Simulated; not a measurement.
# Relaxing ZrGeSe

Computed with an electronic-structure code, DFT PBE, scalar-relativistic, plane waves, PAW. Cutoff 420 eV, Γ-centred k mesh, Gaussian smearing, no spin polarisation in the final step.

The start puts ZrGeSe on the sites of a reported YbSiIr cell (Pnma, No. 62), with Zr in place of Yb, Ge in place of Si, Se in place of Ir, at a guessed volume.

```
CELL_PARAMETERS angstrom
6.89102 0.00000 0.00000
0.00000 4.27756 0.00000
0.00000 0.00000 7.67184
ATOMIC_POSITIONS crystal
Zr 0.99205 0.25000 0.68639
Zr 0.50795 0.75000 0.18639
Zr 0.49205 0.25000 0.81361
Zr 0.00795 0.75000 0.31361
Ge 0.20550 0.25000 0.11520
Ge 0.29450 0.75000 0.61520
Ge 0.70550 0.25000 0.38480
Ge 0.79450 0.75000 0.88480
Se 0.34184 0.25000 0.43741
Se 0.15816 0.75000 0.93741
Se 0.84184 0.25000 0.06259
Se 0.65816 0.75000 0.56259
```

Cell and atoms relax at zero pressure; the relaxation can't lower the symmetry of the start. After a coarse first stage the cell is made exact in the group found at 0.06 Å.

Energies over the elements count from the elements' standard structures at the same level, with no empirical corrections.

Which crystal results?

It keeps Pnma (No. 62), but not the shape of the type it started on. Conventional cell: a = 7.205 Å, b = 3.542 Å, c = 8.934 Å. Around Zr lie 4 Se at 2.84–2.87 Å, 5 Ge at 2.93–3.04 Å, 1 Se at 3.05 Å and 4 Zr at 3.54–3.61 Å; around Ge lie 2 Ge at 2.70 Å, 1 Se at 2.86 Å, 5 Zr at 2.93–3.04 Å and 2 Se at 3.07 Å (next Se at 3.39 Å); Se has 4 Zr at 2.84–2.87 Å, 1 Ge at 2.86 Å, 1 Zr at 3.05 Å, 2 Ge at 3.07 Å, 2 Se at 3.18 Å, 1 Ge at 3.39 Å and 2 Se at 3.54 Å (next Ge at 3.83 Å).

```
Zr Ge Se
1.0
     7.20535    0.00000    0.00000
     0.00000    3.54209    0.00000
     0.00000    0.00000    8.93379
Zr Ge Se
4 4 4
Cartesian
  6.2670 0.8855 6.7957
  4.5410 2.6566 2.3289
  2.6644 0.8855 6.6049
  0.9383 2.6566 2.1380
  2.8707 0.8855 0.7058
  0.7320 2.6566 5.1726
  6.4733 0.8855 3.7611
  4.3347 2.6566 8.2280
  2.6504 0.8855 3.5537
  0.9523 2.6566 8.0206
  6.2531 0.8855 0.9132
  4.5550 2.6566 5.3801
```

What are its volume, energy, density and gap?

The volume per atom is 19.00 Å³ and the density is 7.07 g/cm³. The energy over the elements is -0.74 eV/atom and the gap on the 6×10×4 mesh is 0 eV (a metal).

The final run used a 6×10×4 mesh on its 12-atom cell and 0.10 eV smearing. The k mesh leaves about 4 meV/atom of noise in metals. A structure relaxed within its symmetry needn't be a true minimum.

Cost: 4 runs of about 29 core-minutes in all, on Arm Neoverse V1 (shared hosts).